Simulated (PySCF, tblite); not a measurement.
# C₃H₇N: protonation

Aim: compute the protonation of C₃H₇N (`CC(C)=N`).

Programs: tblite 0.8.0 and PySCF 2.14.0, with routines of our own; each step states its level. All values are computed. Atoms count from 0.

## 1. The system as given

11 atoms, charge 0, multiplicity 1; geometry from: start built from the parent or by distance geometry.

## 2. Optimising the geometry with GFN2-xTB

Job settings and geometry (Å):

```
{"job": {"kind": "relax", "xc": "GFN2-xTB", "basis": "xTB"}, "charge": 0, "multiplicity": 1}
C      1.364600    -0.362800     0.095300
C      0.045700     0.401200    -0.141500
C     -1.170700    -0.404600     0.144900
N      0.040200     1.622800    -0.517800
H      1.787900    -0.608700    -0.862200
H      1.154900    -1.316300     0.638200
H      2.010000     0.248500     0.709400
H     -1.782800     0.197400     0.847600
H     -1.679500    -0.546900    -0.830800
H     -0.965900    -1.405900     0.539500
H     -0.793400     2.180500    -0.674400
```

The run is started by

```console
> OMP_NUM_THREADS=1 python redox_run.py task.json out
```

The driver reads the jobs from task.json and runs them one after another.

Log:

```text
step      E/eV     max force
  0    -350.33596    1.888
  1    -350.41515    1.446
  2    -350.47493    0.936
  3    -350.52427    0.549
  4    -350.55413    0.360
  5    -350.56367    0.257
  6    -350.57312    0.203
  7    -350.57617    0.157
  8    -350.57795    0.162
  9    -350.57959    0.162
 10    -350.58179    0.144
 11    -350.58407    0.158
 12    -350.58594    0.133
 13    -350.58702    0.085
 14    -350.58769    0.072
 15    -350.58823    0.063
 16    -350.58870    0.056
 17    -350.58904    0.051
 18    -350.58926    0.041
 19    -350.58940    0.036
 20    -350.58954    0.040
 21    -350.58973    0.052
 22    -350.59001    0.068
 23    -350.59038    0.063
 24    -350.59081    0.065
 25    -350.59142    0.089
 26    -350.59250    0.117
 27    -350.59435    0.179
 28    -350.59729    0.246
 29    -350.60254    0.238
 30    -350.60817    0.192
 31    -350.61293    0.377
 32    -350.61810    0.381
 33    -350.62478    0.373
 34    -350.63112    0.173
 35    -350.63634    0.209
 36    -350.64414    0.319
 37    -350.64827    0.170
 38    -350.65151    0.125
 39    -350.65270    0.121
 40    -350.65386    0.086
 41    -350.65440    0.067
 42    -350.65486    0.050
 43    -350.65508    0.041
 44    -350.65523    0.047
 45    -350.65537    0.037
 46    -350.65550    0.034
 47    -350.65557    0.018
 48    -350.65561    0.015
 49    -350.65565    0.019
 50    -350.65570    0.021
 51    -350.65576    0.021
 52    -350.65584    0.027
 53    -350.65597    0.037
 54    -350.65616    0.048
 55    -350.65644    0.065
 56    -350.65681    0.067
 57    -350.65725    0.059
 58    -350.65771    0.064
 59    -350.65818    0.067
 60    -350.65866    0.063
 61    -350.65918    0.069
 62    -350.65989    0.079
 63    -350.66090    0.115
 64    -350.66093    0.190
 65    -350.66257    0.156
 66    -350.66378    0.067
 67    -350.66460    0.054
 68    -350.66560    0.118
 69    -350.66612    0.071
 70    -350.66659    0.072
 71    -350.66744    0.057
 72    -350.66771    0.040
 73    -350.66794    0.036
 74    -350.66828    0.051
 75    -350.66857    0.052
 76    -350.66899    0.058
 77    -350.66929    0.039
 78    -350.66948    0.073
 79    -350.66975    0.045
 80    -350.67010    0.054
 81    -350.67042    0.044
 82    -350.67058    0.028
 83    -350.67067    0.040
 84    -350.67072    0.024
 85    -350.67074    0.016
 86    -350.67077    0.015
 87    -350.67079    0.008
```

Relaxation path: (not every step is listed)

```
step  energy from step 0 (eV)  largest force (eV/Å)
   0                   0.0000                1.8884
   1                  -0.0792                1.4459
   2                  -0.1390                0.9360
   3                  -0.1883                0.5488
   4                  -0.2182                0.3600
   5                  -0.2277                0.2568
   6                  -0.2372                0.2030
   7                  -0.2402                0.1566
   8                  -0.2420                0.1619
  15                  -0.2523                0.0627
  22                  -0.2541                0.0677
  29                  -0.2666                0.2385
  36                  -0.3082                0.3189
  43                  -0.3191                0.0413
  50                  -0.3197                0.0206
  57                  -0.3213                0.0593
  64                  -0.3250                0.1898
  71                  -0.3315                0.0567
  78                  -0.3335                0.0730
  82                  -0.3346                0.0276
  83                  -0.3347                0.0403
  84                  -0.3348                0.0242
  85                  -0.3348                0.0163
  86                  -0.3348                0.0153
  87                  -0.3348                0.0084
```

Distances of close pairs at the start and the end, largest changes first:

```
 bond  before (Å)  after (Å)  change (Å)
C0–C1       1.542      1.497      -0.045
C0–H5       1.117      1.089      -0.028
C1–N3       1.278      1.257      -0.021
C2–H7       1.109      1.089      -0.021
C2–H8       1.110      1.089      -0.020
C1–C2       1.487      1.506      +0.019
C0–H4       1.075      1.089      +0.013
C2–H9       1.096      1.089      -0.007
```

The end geometry stands in the next job.

## 3. Vibrational analysis with GFN2-xTB

Job settings and geometry (Å):

```
{"job": {"kind": "ir", "xc": "GFN2-xTB", "basis": "xTB"}, "charge": 0, "multiplicity": 1}
C      1.343467    -0.345256    -0.001748
C      0.059795     0.425399    -0.000527
C     -1.193776    -0.408810    -0.012089
N      0.117039     1.681125     0.008366
H      1.392060    -0.989893    -0.877774
H      1.400386    -0.975930     0.883853
H      2.183655     0.342039    -0.010039
H     -2.084481     0.216052     0.028366
H     -1.227325    -1.011053    -0.918915
H     -1.197430    -1.087201     0.839732
H     -0.782542     2.158870     0.008850
```

Log:

```text
mode    cm-1     km/mol
  1      70.9      0.04
  2     145.4      0.63
  3     374.0      0.94
  4     463.0      0.23
  5     476.8     11.57
  6     806.8     43.59
  7     854.9      7.52
  8     949.8      0.55
  9     988.4     31.85
 10    1065.1     13.70
 11    1070.2     13.22
 12    1102.6     36.62
 13    1317.6    119.87
 14    1383.2     38.65
 15    1391.2     10.51
 16    1458.7      4.57
 17    1465.2      1.38
 18    1475.5     15.62
 19    1477.6     11.92
 20    1751.4    194.51
 21    3010.8      2.71
 22    3015.5     40.10
 23    3019.1      1.50
 24    3025.6     20.99
 25    3027.8     45.84
 26    3069.6     14.03
 27    3328.3     29.49
ZPE 248.734  H(298)-E 265.551  G(298)-E 176.029 kJ/mol  S 300.26 J/(mol K)
```

Which atoms move in the most intense modes:

```
cm⁻¹  km/mol                               atoms
 807    43.6                            H10 52 %
 988    31.9          H10 33 %, H8 15 %, H9 14 %
1103    36.6                   H10 44 %, C1 22 %
1318   119.9                   C1 39 %, H10 31 %
1383    38.6  H8 19 %, H9 19 %, C2 14 %, H7 11 %
1751   194.5                    C1 61 %, N3 34 %
3016    40.1           H5 37 %, H4 32 %, H8 15 %
3028    45.8                             H7 77 %
```

## 4. Geometry optimisation at PBE0-D3(BJ)/def2-SVP

Settings changed since step 3:

```diff
@@ -1,2 +1,2 @@
-{"job": {"kind": "ir", "xc": "GFN2-xTB", "basis": "xTB"}, "charge": 0, "multiplicity": 1}
+{"job": {"xc": "PBE0", "basis": "def2-SVP", "d3": "d3bj", "grid": 1, "kind": "geom"}, "charge": 0, "multiplicity": 1}
 C      1.343467    -0.345256    -0.001748
```

Log:

```text
step   0  E = -172.94017288  max force = 0.021984
step   1  E = -172.94192185  max force = 0.002348
step   2  E = -172.94194001  max force = 0.000215
step   3  E = -172.94194150  max force = 0.000059
optimisation converged
```

It took 8.3 s on 1 thread of Arm Neoverse V2, shared host.

Relaxation path:

```
step  energy from step 0 (eV)  largest force component (eV/Å)
   0                   0.0000                          1.1305
   1                  -0.0476                          0.1207
   2                  -0.0481                          0.0111
   3                  -0.0481                          0.0030
```

Close pairs (by a distance rule), those that changed most:

```
  bond  before (Å)  after (Å)  change (Å)
 C1–N3       1.257      1.272      +0.015
 C0–H5       1.089      1.102      +0.014
 C0–H4       1.089      1.102      +0.014
 C2–H9       1.089      1.102      +0.013
 C2–H8       1.089      1.102      +0.013
 C0–H6       1.086      1.097      +0.011
 C2–H7       1.089      1.099      +0.011
N3–H10       1.019      1.026      +0.007
```

The end geometry stands in the next job.

```
                         at the end point                value
  point group (found at 0.08 Å tolerance)                   Cs
rotational constants (GHz, main isotopes)  9.740, 8.522, 4.818
                        dipole moment (D)                 2.34
```

## 5. Harmonic vibrations (C3H7N): PBE0-D3(BJ)/def2-SVP

Job settings and geometry (Å):

```
{"job": {"xc": "PBE0", "basis": "def2-SVP", "d3": "d3bj", "grid": 2, "kind": "hessian"}, "charge": 0, "multiplicity": 1}
C      1.354309    -0.344231    -0.009069
C      0.069226     0.433521     0.002198
C     -1.193710    -0.387790    -0.009266
N      0.117688     1.704363     0.019362
H      1.407986    -0.999122    -0.894075
H      1.421128    -0.998140     0.875911
H      2.206130     0.346883    -0.014841
H     -2.090803     0.247197     0.018980
H     -1.236399    -1.017656    -0.912899
H     -1.219191    -1.073425     0.853314
H     -0.831678     2.092276     0.026686
```

Log:

```text
coarse grid: 8664 points
cycle   1  E = -172.8725496697  dE =  2.330e-01  |g| = 4.327e-01  |ddm| = 3.224e+00
cycle   2  E = -172.8233187914  dE =  4.923e-02  |g| = 6.475e-01  |ddm| = 1.418e+00
cycle   3  E = -172.9174749266  dE = -9.416e-02  |g| = 1.159e-01  |ddm| = 8.938e-01
cycle   4  E = -172.9207382702  dE = -3.263e-03  |g| = 2.298e-02  |ddm| = 1.185e-01
cycle   5  E = -172.9208662151  dE = -1.279e-04  |g| = 2.745e-03  |ddm| = 3.100e-02
cycle   6  E = -172.9208677847  dE = -1.570e-06  |g| = 8.205e-04  |ddm| = 3.829e-03
final grid: 82224 points
cycle   7  E = -172.9419590681  dE = -1.888e-05  |g| = 6.191e-03  |ddm| = 2.255e-02
cycle   8  E = -172.9419581306  dE =  9.375e-07  |g| = 6.537e-03  |ddm| = 1.415e-02
cycle   9  E = -172.9419693282  dE = -1.120e-05  |g| = 1.791e-04  |ddm| = 7.560e-03
cycle  10  E = -172.9419693299  dE = -1.655e-09  |g| = 1.719e-04  |ddm| = 3.684e-04
cycle  11  E = -172.9419693363  dE = -6.391e-09  |g| = 3.528e-05  |ddm| = 1.962e-04
cycle  12  E = -172.9419693365  dE = -2.729e-10  |g| = 1.355e-05  |ddm| = 4.309e-05
cycle  13  E = -172.9419693366  dE = -4.047e-11  |g| = 1.483e-06  |ddm| = 1.315e-05
converged SCF energy = -172.9419693366

mode    cm-1
  1     117.7
  2     179.5
  3     388.9
  4     476.7
  5     515.1
  6     819.1
  7     834.3
  8     924.6
  9    1046.5
 10    1072.6
 11    1096.2
 12    1135.2
 13    1332.3
 14    1377.0
 15    1423.9
 16    1437.0
 17    1438.3
 18    1452.1
 19    1459.3
 20    1786.2
 21    3048.2
 22    3054.5
 23    3133.2
 24    3137.7
 25    3165.3
 26    3194.0
 27    3480.2
ZPE 254.360  H(298)-E 270.623  G(298)-E 182.276 kJ/mol  S 296.32 J/(mol K)
```

Wall time 1.8 min (1 thread of Arm Neoverse V2, shared host); peak memory 1.4 GiB.

Zero-point energy 254.36 kJ/mol (xTB gave 248.73).

## 6. Single point (C₃H₇N): wB97X-D3(BJ)/def2-TZVP

Geometry: PBE0-D3(BJ)/def2-SVP.

Settings changed since step 5:

```diff
@@ -1,2 +1,2 @@
-{"job": {"xc": "PBE0", "basis": "def2-SVP", "d3": "d3bj", "grid": 2, "kind": "hessian"}, "charge": 0, "multiplicity": 1}
+{"job": {"kind": "sp", "xc": "wB97X", "basis": "def2-TZVP", "d3": "d3bj", "grid": 2}, "charge": 0, "multiplicity": 1}
 C      1.354309    -0.344231    -0.009069
```

Log:

```text
coarse grid: 8664 points
cycle   1  E = -173.3905002532  dE =  3.883e-01  |g| = 4.291e-01  |ddm| = 2.279e+00
cycle   2  E = -173.3906862994  dE = -1.860e-04  |g| = 4.937e-01  |ddm| = 1.123e+00
cycle   3  E = -173.4378929275  dE = -4.721e-02  |g| = 3.957e-02  |ddm| = 5.631e-01
cycle   4  E = -173.4383619645  dE = -4.690e-04  |g| = 1.982e-02  |ddm| = 6.755e-02
cycle   5  E = -173.4384748662  dE = -1.129e-04  |g| = 4.601e-03  |ddm| = 3.293e-02
cycle   6  E = -173.4384841790  dE = -9.313e-06  |g| = 1.435e-03  |ddm| = 1.526e-02
final grid: 82224 points
cycle   7  E = -173.4241297466  dE = -3.611e-05  |g| = 2.513e-03  |ddm| = 3.528e-02
cycle   8  E = -173.4241306925  dE = -9.459e-07  |g| = 1.569e-03  |ddm| = 4.640e-03
cycle   9  E = -173.4241312378  dE = -5.453e-07  |g| = 3.655e-04  |ddm| = 1.135e-03
cycle  10  E = -173.4241312599  dE = -2.215e-08  |g| = 2.237e-04  |ddm| = 3.936e-04
cycle  11  E = -173.4241312701  dE = -1.011e-08  |g| = 1.708e-05  |ddm| = 3.146e-04
cycle  12  E = -173.4241312702  dE = -1.797e-10  |g| = 5.888e-06  |ddm| = 7.405e-05
converged SCF energy = -173.4241312702
```

Run time: 5.4 s. Hardware: 1 thread of Arm Neoverse V2, shared host; peak memory 0.61 GiB.

## 7. Geometry optimisation with GFN2-xTB

This step treats C3H8N+, `CC(C)=[NH2+]`.

Job settings and geometry (Å):

```
{"job": {"kind": "relax", "xc": "GFN2-xTB", "basis": "xTB"}, "charge": 1, "multiplicity": 1}
C      1.370600    -0.350300    -0.014400
C      0.058500     0.442200    -0.020800
C     -1.176300    -0.395400    -0.006100
N      0.115200     1.719000    -0.001200
H      1.404800    -1.003000    -0.882700
H      1.410100    -0.999900     0.867100
H      2.206600     0.352700    -0.025800
H     -2.079400     0.256200     0.024000
H     -1.227400    -1.024500    -0.914100
H     -1.228500    -1.076100     0.858600
H     -0.838600     2.088300     0.019800
H      0.103700     0.316500     1.055400
```

Log:

```text
step      E/eV     max force
  0    -349.30711    2.166
  1    -349.41320    1.192
  2    -349.46781    0.862
  3    -349.55698    1.148
  4    -349.64911    1.036
  5    -349.70868    1.110
  6    -349.80133    1.114
  7    -349.92697    1.498
  8    -350.17550    2.519
  9    -349.91973    1.645
 10    -349.71327    0.980
 11    -349.90597    1.693
 12    -349.93735    2.973
 13    -349.81409    1.957
 14    -349.70253    1.068
 15    -349.85337    1.854
 16    -350.07806    2.782
 17    -349.86244    1.790
 18    -349.72230    0.982
 19    -349.86116    1.799
 20    -350.05119    2.906
 21    -349.86362    1.782
 22    -349.73419    0.942
 23    -349.83734    1.884
 24    -349.76603    2.355
 25    -350.00579    1.721
 26    -350.36810    3.117
 27    -350.62580    3.998
 28    -350.81454    2.848
 29    -351.26198    2.122
 30    -351.75693    1.934
 31    -352.02404    1.881
 32    -352.16105    1.583
 33    -352.31433    1.570
 34    -352.36833    3.477
 35    -352.52397    1.491
 36    -352.63469    1.044
 37    -352.75107    0.965
 38    -352.93541    1.103
 39    -353.02595    1.125
 40    -353.18745    1.349
 41    -353.26853    0.868
 42    -353.32725    0.792
 43    -353.38473    0.784
 44    -353.42549    0.864
 45    -353.45163    0.791
 46    -353.46742    0.505
 47    -353.48325    0.357
 48    -353.49416    0.211
 49    -353.49916    0.127
 50    -353.50196    0.159
 51    -353.50522    0.096
 52    -353.50672    0.076
 53    -353.50715    0.074
 54    -353.50752    0.065
 55    -353.50795    0.080
 56    -353.50834    0.062
 57    -353.50860    0.042
 58    -353.50881    0.035
 59    -353.50904    0.039
 60    -353.50924    0.042
 61    -353.50938    0.036
 62    -353.50948    0.036
 63    -353.50960    0.031
 64    -353.50973    0.032
 65    -353.50987    0.026
 66    -353.51000    0.030
 67    -353.51015    0.032
 68    -353.51034    0.036
 69    -353.51058    0.045
 70    -353.51084    0.052
 71    -353.51109    0.056
 72    -353.51137    0.054
 73    -353.51170    0.058
 74    -353.51208    0.064
 75    -353.51254    0.081
 76    -353.51311    0.094
 77    -353.51382    0.098
 78    -353.51460    0.101
 79    -353.51538    0.097
 80    -353.51611    0.083
 81    -353.51680    0.077
 82    -353.51734    0.059
 83    -353.51756    0.037
 84    -353.51727    0.059
 85    -353.51764    0.015
 86    -353.51766    0.013
 87    -353.51771    0.010
 88    -353.51772    0.006
 89    -353.46179    0.826
 90    -353.50271    0.376
 91    -353.51617    0.273
 92    -353.51832    0.131
 93    -353.51903    0.132
 94    -353.51917    0.036
 95    -353.51924    0.027
 96    -353.51935    0.026
 97    -353.51937    0.013
 98    -353.51938    0.011
 99    -353.51940    0.011
100    -353.51941    0.011
101    -353.51941    0.006
```

Along the way: (not every step is listed) (the energy doesn't fall at every step)

```
step  energy from step 0 (eV)  largest force (eV/Å)
   0                   0.0000                2.1661
   1                  -0.1061                1.1921
   2                  -0.1607                0.8619
   3                  -0.2499                1.1480
   4                  -0.3420                1.0362
   5                  -0.4016                1.1095
   6                  -0.4942                1.1136
   7                  -0.6199                1.4981
   8                  -0.8684                2.5191
  16                  -0.7709                2.7820
  24                  -0.4589                2.3549
  32                  -2.8539                1.5826
  40                  -3.8803                1.3487
  48                  -4.1870                0.2114
  56                  -4.2012                0.0620
  64                  -4.2026                0.0320
  72                  -4.2043                0.0539
  80                  -4.2090                0.0834
  88                  -4.2106                0.0057
  96                  -4.2122                0.0255
  97                  -4.2123                0.0134
  98                  -4.2123                0.0114
  99                  -4.2123                0.0111
 100                  -4.2123                0.0112
 101                  -4.2123                0.0061
```

Distances of close pairs at the start and the end, largest changes first:

```
  bond  before (Å)  after (Å)  change (Å)
C1–H11       1.084      2.019      +0.935
N3–H11       1.756      1.015      -0.741
 C0–C1       1.533      1.468      -0.065
 C2–H7       1.114      1.087      -0.027
 C1–C2       1.492      1.468      -0.025
 C2–H8       1.106      1.090      -0.016
 C1–N3       1.278      1.292      +0.014
 C2–H9       1.102      1.092      -0.009
```

The final coordinates are the input of the step that follows.

## 8. Vibrational analysis with GFN2-xTB

Job settings and geometry (Å):

```
{"job": {"kind": "ir", "xc": "GFN2-xTB", "basis": "xTB"}, "charge": 1, "multiplicity": 1}
C      1.301579    -0.467354     0.069171
C      0.000778     0.210307     0.118791
C     -1.228116    -0.550804    -0.134623
N     -0.062300     1.472997     0.384344
H      1.515131    -0.765995    -0.959695
H      1.277419    -1.393327     0.643233
H      2.117542     0.158885     0.421442
H     -2.107817     0.082793    -0.216646
H     -1.128707    -1.156160    -1.035359
H     -1.388722    -1.261309     0.679409
H     -0.948143     1.968187     0.414141
H      0.771409     2.020656     0.573625
```

Log:

```text
mode    cm-1     km/mol
  1      16.8      0.67
  2     108.5     16.92
  3     389.4      0.11
  4     453.9      2.65
  5     474.1      9.46
  6     621.7      0.00
  7     773.6    264.43
  8     889.8      9.51
  9     917.2      0.34
 10     944.1      4.93
 11     985.2      4.34
 12    1032.8     39.78
 13    1056.8      3.21
 14    1335.1     45.94
 15    1348.0    134.12
 16    1359.0    188.51
 17    1393.6      8.45
 18    1394.4      0.47
 19    1408.0     41.78
 20    1437.2     87.24
 21    1454.7     41.84
 22    1635.0    293.31
 23    2989.6      1.53
 24    2992.3     23.65
 25    3029.6     10.59
 26    3035.0     12.38
 27    3060.3      0.23
 28    3060.5      0.67
 29    3354.3    118.07
 30    3398.9     64.44
ZPE 277.231  H(298)-E 295.031  G(298)-E 204.359 kJ/mol  S 304.12 J/(mol K)
```

Which atoms move in the most intense modes:

```
cm⁻¹  km/mol                               atoms
 774   264.4         H11 39 %, H10 39 %, N3 21 %
1335    45.9           C1 52 %, H7 12 %, H6 12 %
1348   134.1  H8 21 %, H5 20 %, H9 19 %, H4 18 %
1359   188.5  H5 21 %, H8 20 %, H4 19 %, H9 19 %
1437    87.2  H5 18 %, H8 18 %, H6 15 %, H7 15 %
1635   293.3                    C1 56 %, N3 33 %
3354   118.1                  H11 48 %, H10 48 %
3399    64.4                  H10 46 %, H11 45 %
```

## 9. Relaxing the molecule at PBE0-D3(BJ)/def2-SVP

This step treats C₃H₈N+, `CC(C)=[NH2+]`.

Settings changed since step 8:

```diff
@@ -1,2 +1,2 @@
-{"job": {"kind": "ir", "xc": "GFN2-xTB", "basis": "xTB"}, "charge": 1, "multiplicity": 1}
+{"job": {"xc": "PBE0", "basis": "def2-SVP", "d3": "d3bj", "grid": 1, "kind": "geom"}, "charge": 1, "multiplicity": 1}
 C      1.301579    -0.467354     0.069171
```

Log:

```text
step   0  E = -173.32070722  max force = 0.007840
step   1  E = -173.32146686  max force = 0.001219
step   2  E = -173.32147779  max force = 0.000202
optimisation converged
```

Wall time 6.9 s (1 thread of Arm Neoverse V2, shared host).

Along the way:

```
step  energy from step 0 (eV)  largest force component (eV/Å)
   0                   0.0000                          0.4031
   1                  -0.0207                          0.0627
   2                  -0.0210                          0.0104
```

Distances of close pairs at the start and the end, largest changes first:

```
 bond  before (Å)  after (Å)  change (Å)
C0–H4       1.092      1.104      +0.011
C2–H9       1.092      1.104      +0.011
C0–H5       1.090      1.101      +0.011
C2–H8       1.090      1.101      +0.011
C0–H6       1.087      1.098      +0.010
C2–H7       1.087      1.098      +0.010
C0–C1       1.468      1.478      +0.010
C1–C2       1.468      1.478      +0.010
```

The end geometry stands in the next job.

```
                         at the end point                value
  point group (found at 0.08 Å tolerance)                   C2
rotational constants (GHz, main isotopes)  9.328, 8.367, 4.666
```

(Continued in part 2 of 2.)
